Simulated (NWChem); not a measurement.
# C3H4F2 (SMILES C/C(F)=C\F) at 6 levels

Wanted: a comparison of 6 runs (HF/3-21G, PBE/6-31G*, SVWN5/6-31G*, B3LYP/6-31G*, CCSD(T)/6-31G*) of C3H4F2. 

The calculation is run with NWChem 7.3.0.

1 further run of the same task is left out (set aside as unsound or not needed). Runs told in other sessions of the task aren't counted.

## 1. Starting point

C3H4F2 has 9 atoms, charge 0, and is taken as a singlet. As SMILES, `C/C(F)=C\F`. The coordinates come from a PBE0-D4/def2-TZVP relaxation.

Bond lengths: C1–C2 1.476 Å, C2–F3 1.346 Å, C2–C4 1.323 Å, C4–F5 1.339 Å, C1–H6 1.089 Å, C1–H7 1.093 Å, C1–H8 1.093 Å, C4–H9 1.082 Å. Some angles: C1–C2–F3 114.4°, C1–C2–C4 128.4°, F3–C2–C4 117.1°, C2–C4–F5 120.9°, C2–C1–H6 110.3°, C2–C1–H7 110.4°, C2–C1–H8 110.3°, C2–C4–H9 124.5°, F5–C4–H9 114.6°, H6–C1–H7 109.0°.

## 2. Energy and forces at HF/3-21G (run 1)

File c3h4f2.nw:

```
start c3h4f2
title "C3H4F2"
memory total 2200 mb

geometry units angstrom noautosym nocenter noautoz
   C     -0.083600    -0.905600    -0.707100
   C      0.463600     0.193800     0.110900
   F      1.803900     0.306600     0.067200
   C     -0.190800     1.061800     0.864700
   F     -1.525900     1.018200     0.962800
   H     -1.168900    -0.934100    -0.623300
   H      0.324300    -1.864700    -0.376800
   H      0.189000    -0.770100    -1.757300
   H      0.276900     1.847900     1.441900
end

basis spherical bse
   * library 3-21G
end

scf
   nopen 0
   rhf
   thresh 1e-08
   maxiter 80
   print low
end

task scf gradient
```

The run is started by

```console
$ nwchem c3h4f2.nw > c3h4f2.out
```

Output:

```text
[...]
  functions       =    53
[...]
  wavefunction    = RHF
[...]
         Total SCF energy =   -313.059723300470
      One-electron energy =   -775.357582144720
      Two-electron energy =    289.322667472062
 Nuclear repulsion energy =    172.975191372188
        Time for solution =      3.8s
[...]
                         RHF ENERGY GRADIENTS
    atom               coordinates                        gradient
                 x          y          z           x          y          z
   1 C      -0.157981  -1.711336  -1.336225    0.010574   0.007043   0.004617
   2 C       0.876077   0.366229   0.209571    0.020219  -0.021793  -0.019299
   3 F       3.408877   0.579390   0.126990   -0.020251  -0.001837   0.000551
   4 C      -0.360560   2.006511   1.634046   -0.033636   0.008896   0.010411
   5 F      -2.883533   1.924119   1.819428    0.023789   0.002030  -0.000752
   6 H      -2.208901  -1.765193  -1.177866   -0.006438  -0.000097   0.000549
   7 H       0.612838  -3.523772  -0.712049    0.002009  -0.005492   0.002067
   8 H       0.357158  -1.455278  -3.320815    0.001239   0.000921  -0.006086
   9 H       0.523265   3.492025   2.724796    0.002495   0.010328   0.007941
 Task  times  cpu:        4.5s     wall:        4.5s
[...]
```

Wall time 5.4 s (1 thread of Intel Xeon Platinum 8259CL at 2.50GHz (Skylake/Cascade Lake), shared host); peak memory 0.098 GiB.

## 3. Energy and forces at PBE/6-31G(d) (spherical functions) (run 2)

File geom.nw:

```
start geom
title "C3H4F2"
memory 2200 mb

geometry units angstroms noautosym nocenter noautoz
  C       -0.083600      -0.905600      -0.707100
  C        0.463600       0.193800       0.110900
  F        1.803900       0.306600       0.067200
  C       -0.190800       1.061800       0.864700
  F       -1.525900       1.018200       0.962800
  H       -1.168900      -0.934100      -0.623300
  H        0.324300      -1.864700      -0.376800
  H        0.189000      -0.770100      -1.757300
  H        0.276900       1.847900       1.441900
end

basis spherical bse
  C library 6-31G*
  F library 6-31G*
  H library 6-31G*
end

dft
  xc xpbe96 cpbe96
  grid xfine
  convergence energy 1e-08
  maxiter 100
  mulliken
  print low
end

task dft gradient
```

The run is started by

```console
$ nwchem geom.nw > geom.out
```

Output:

```text
[...]
 d= 0,ls=0.0,diis     1   -315.9266884322 -4.89D+02  1.96D-02  8.53D-01     7.5
[...]
 d= 0,ls=0.0,diis    11   -316.0167703212 -3.00D-09  4.40D-07  2.00D-09    72.2
         Total DFT energy =     -316.016770321177
      One electron energy =     -778.331142760900
           Coulomb energy =      327.715422624758
    Exchange-Corr. energy =      -38.376241557223
 Nuclear repulsion energy =      172.975191372188
[...]
      Total Density - Mulliken Population Analysis
     ---------------------------------------------
    Atom       Charge   Shell Charges
 -----------   ------   -------------------------------------------------------
    1 C    6     6.59   2.00  0.67  2.17  0.66  1.07  0.03
    2 C    6     5.64   2.00  0.68  2.01  0.39  0.49  0.07
    3 F    9     9.28   2.00  0.93  3.30  1.03  1.99  0.02
    4 C    6     5.96   2.00  0.68  2.02  0.48  0.72  0.06
    5 F    9     9.26   2.00  0.93  3.30  1.03  1.98  0.02
    6 H    1     0.81   0.52  0.29
    7 H    1     0.81   0.52  0.29
    8 H    1     0.81   0.52  0.29
    9 H    1     0.85   0.53  0.32
[...]
                         DFT ENERGY GRADIENTS
    atom               coordinates                        gradient
                 x          y          z           x          y          z
   1 C      -0.157981  -1.711336  -1.336225    0.001194  -0.000580  -0.000506
   2 C       0.876077   0.366229   0.209571   -0.004473   0.008483   0.007183
   3 F       3.408877   0.579390   0.126990   -0.015952  -0.000896   0.000869
   4 C      -0.360560   2.006511   1.634046    0.003800  -0.008684  -0.007263
   5 F      -2.883533   1.924119   1.819428    0.015835  -0.000294  -0.001807
   6 H      -2.208901  -1.765193  -1.177866    0.007526   0.000613  -0.000256
   7 H       0.612838  -3.523772  -0.712049   -0.002396   0.007087  -0.001433
   8 H       0.357158  -1.455278  -3.320815   -0.001502   0.000037   0.007391
   9 H       0.523265   3.492025   2.724796   -0.004032  -0.005768  -0.004178
 Task  times  cpu:       81.6s     wall:       81.6s
[...]
```

Wall time 82 s (1 thread of Intel Xeon Platinum 8259CL at 2.50GHz (Skylake/Cascade Lake), shared host); peak memory 0.14 GiB.

Runs 3 to 5 aren't shown in full; the table further down has their settings and results.

## 4. A single-point energy at CCSD(T)/6-31G(d) (spherical functions) (run 6)

File mymol.nw:

```
start mymol
title "C3H4F2 energy"
memory 2200 mb

geometry units angstrom noautosym nocenter noautoz
  C    -0.083600   -0.905600   -0.707100
  C     0.463600    0.193800    0.110900
  F     1.803900    0.306600    0.067200
  C    -0.190800    1.061800    0.864700
  F    -1.525900    1.018200    0.962800
  H    -1.168900   -0.934100   -0.623300
  H     0.324300   -1.864700   -0.376800
  H     0.189000   -0.770100   -1.757300
  H     0.276900    1.847900    1.441900
end

basis spherical bse
  C library 6-31G*
  F library 6-31G*
  H library 6-31G*
end

scf
  singlet
  rhf
  thresh 1e-08
  maxiter 80
end

ccsd
  freeze core 5
  maxiter 60
end

task ccsd(t) energy
```

The run is started by

```console
$ nwchem mymol.nw > mymol.out
```

Output:

```text
[...]
  functions       =    78
[...]
  wavefunction    = RHF
[...]
         Total SCF energy =   -314.764853007642
      One-electron energy =   -777.834025358434
      Two-electron energy =    290.093980978603
 Nuclear repulsion energy =    172.975191372188
        Time for solution =     23.6s
[...]
 Total MP2 energy:           -315.478196384296439
[...]
             energy      energy      error      ampl     ampl      Block
                                                time     time      time
[...]
 Total CCSD energy:           -315.510748949222034
[...]
 Total CCSD+T(CCSD) energy:           -315.533385086409965
[...]
 Total CCSD(T) energy:                -315.531320709738964
[...]
```

It took 3.7 min on 1 thread of Intel Xeon Platinum 8259CL at 2.50GHz (Skylake/Cascade Lake), shared host; peak memory 0.23 GiB.

## 5. The series

| run | level | iteration cap | module | energy (Eh) | largest force (eV/Å) | wall time |
| --- | --- | --- | --- | --- | --- | --- |
| 1 | HF/3-21G | 80 | scf | -313.059723 | 1.867 | 5.4 s |
| 2 | PBE/6-31G* (spherical functions) | 100 | dft | -316.016770 | 0.823 | 82 s |
| 3 | SVWN5/6-31G* (spherical functions) | 100 | dft | -314.005109 | 0.851 | 38 s |
| 4 | B3LYP/6-31G* (spherical functions) | 100 | dft | -316.363192 | 0.557 | 61 s |
| 5 | B3LYP/6-31G* (Cartesian functions) | 100 | dft | -316.367340 | 0.571 | 78 s |
| 6 | CCSD(T)/6-31G* (spherical functions) | 80 | ccsd(t) | -315.531321 | – | 3.7 min |

## 6. Summary of results

| quantity | value |
| --- | --- |
| run 6: total energy | -315.53132 Eh |
| run 6: HOMO energy (Hartree–Fock orbitals) | -9.87 eV |
| run 6: LUMO energy (Hartree–Fock orbitals) | 5.15 eV |
| run 6: HOMO–LUMO gap (Hartree–Fock orbitals) | 15.02 eV |
| run 6: correlation energy (5 core orbitals frozen) | -766.5 mEh |
| run 6: (T) correction | -20.57 mEh |

Totals of different functionals can't be ranked against each other. All runs together took 8.1 min, the longest 3.7 min.
